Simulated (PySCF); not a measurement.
# C3H5O2 (SMILES [CH2]CC(=O)O): UMP2/pc-1

Aim: the vertical doublet–quartet gap of C3H5O2 at UMP2/pc-1, from 2 runs. The job is set up through a Python script.

Program for the calculation: PySCF 2.14.0.

## Step 1: Starting point

C3H5O2: 10 atoms, total charge 0, spin state doublet. As SMILES, `[CH2]CC(=O)O`. Geometry: relaxed at GFN2-xTB. This is one conformer, not always the lowest.

Bond lengths: C1–C2 1.469 Å, C2–C3 1.525 Å, C3–O4 1.201 Å, C3–O5 1.339 Å, C1–H6 1.073 Å, C1–H7 1.073 Å, C2–H8 1.089 Å, C2–H9 1.089 Å, O5–H10 0.970 Å. Some angles: C1–C2–C3 101.2°, C2–C3–O4 125.3°, C2–C3–O5 111.3°, O4–C3–O5 123.3°, C1–C2–H8 112.6°, C1–C2–H9 112.6°, C3–C2–H8 109.0°, C3–C2–H9 109.0°, C2–C1–H6 119.8°, C2–C1–H7 119.9°.

## Step 2: A single-point energy at UMP2/pc-1

File run.py:

```python
from pyscf import gto, scf, mp

system = gto.M(
    atom=[
    ('C', (-1.373400, 0.308170, -0.057520)),
    ('C', (-0.310260, -0.299930, 0.754470)),
    ('C', (0.834630, -0.360990, -0.251790)),
    ('O', (1.047900, -1.271910, -1.005290)),
    ('O', (1.538750, 0.778410, -0.256870)),
    ('H', (-1.398000, 1.371770, -0.194460)),
    ('H', (-1.977740, -0.306900, -0.695340)),
    ('H', (-0.555390, -1.311320, 1.073990)),
    ('H', (-0.012830, 0.328540, 1.592940)),
    ('H', (2.206340, 0.764160, -0.960130)),
],
    basis='pc-1',
    charge=0,
    verbose=3,
    max_memory=1860,
    spin=1,
)

mf = scf.UHF(system)
mf.conv_tol = 1e-10
mf.kernel()
if not mf.converged:
    mf = mf.newton().run(mf.mo_coeff, mf.mo_occ)

pt = mp.MP2(mf, frozen=5).run()
etot = pt.e_tot
print('E(%s) = %.9f' % ('MP2', etot))
```

The run is started by

```bash
OMP_NUM_THREADS=1 python run.py
```

What it wrote:

```text
converged SCF energy = -266.141104798081  <S^2> = 0.76245935  2S+1 = 2.0124208
E(UMP2) = -266.891876089897  E_corr = -0.750771291815967
E(SCS-UMP2) = -266.873333795246  E_corr = -0.732228997165753
E(MP2) = -266.891876090
```

Wall time 5.1 s (1 thread of Arm Neoverse V1, shared host); peak memory 0.26 GiB.

## Step 3: The quartet at the same level

File geometry.xyz:

```xyz
10
C3H5O2
C     -1.373400     0.308170    -0.057520
C     -0.310260    -0.299930     0.754470
C      0.834630    -0.360990    -0.251790
O      1.047900    -1.271910    -1.005290
O      1.538750     0.778410    -0.256870
H     -1.398000     1.371770    -0.194460
H     -1.977740    -0.306900    -0.695340
H     -0.555390    -1.311320     1.073990
H     -0.012830     0.328540     1.592940
H      2.206340     0.764160    -0.960130
```

File run.py:

```python
from pyscf import gto, scf, mp

system = gto.M(
    atom='geometry.xyz',
    spin=3,
    charge=0,
    verbose=4,
    basis='pc-1',
    max_memory=1860,
)

myscf = scf.UHF(system)
myscf.conv_tol = 1e-10
myscf.kernel()
if not myscf.converged:
    myscf = myscf.newton().run(myscf.mo_coeff, myscf.mo_occ)

pt = mp.MP2(myscf, frozen=5).run()
etot = pt.e_tot
print('E = %.10f Eh' % etot)
```

The run is started by

```bash
OMP_NUM_THREADS=1 python run.py
```

What it wrote:

```text
PySCF version 2.14.0

[... 45 lines left out ...]
WARN: HOMO 0.0906642963567883 >= LUMO -0.376598276461629
[... 98 lines left out ...]
converged SCF energy = -265.958195567124  <S^2> = 3.7805038  2S+1 = 4.0152229
[... 1 line left out ...]
******** <class 'pyscf.mp.ump2.UMP2'> ********
nocc = (np.int64(16), np.int64(13)), nmo = (90, 90)
frozen orbitals 5
E(UMP2) = -266.649594853337  E_corr = -0.691399286212875
E(SCS-UMP2) = -266.634081947469  E_corr = -0.675886380344793
E_corr(same-spin) = -0.177453188204604
E_corr(oppo-spin) = -0.513946098008271
E = -266.6495948533 Eh
```

Run time: 5.7 s. Hardware: 1 thread of Arm Neoverse V1, shared host; peak memory 0.25 GiB.

## Step 4: Summary of results

Level: UMP2/pc-1, 5 core orbitals frozen.

```
                                                           quantity          value
                                              doublet: total energy  -266.89188 Eh
                      doublet: dipole moment (Hartree–Fock density)         1.91 D
doublet: HOMO energy (Hartree–Fock orbitals) (highest over α and β)      -10.03 eV
 doublet: LUMO energy (Hartree–Fock orbitals) (lowest over α and β)        2.84 eV
               doublet: correlation energy (5 core orbitals frozen)     -750.8 mEh
                         doublet: ⟨S²⟩ of the reference determinant          0.762
                                              quartet: total energy  -266.64959 Eh
                      quartet: dipole moment (Hartree–Fock density)         0.72 D
quartet: HOMO energy (Hartree–Fock orbitals) (highest over α and β)       -6.22 eV
 quartet: LUMO energy (Hartree–Fock orbitals) (lowest over α and β)        0.90 eV
               quartet: correlation energy (5 core orbitals frozen)     -691.4 mEh
                         quartet: ⟨S²⟩ of the reference determinant          3.781
                   vertical energy of the quartet above the doublet       6.593 eV
```

In words: At this shape the quartet lies 6.59 eV (152 kcal/mol) above the doublet. Mulliken charges (doublet) of the mean-field density run from -0.51 on O4 to +0.58 on C3; they depend strongly on the basis. Mulliken charges (quartet) of the mean-field density run from -0.49 on O5 to +0.28 on C3; they depend strongly on the basis.
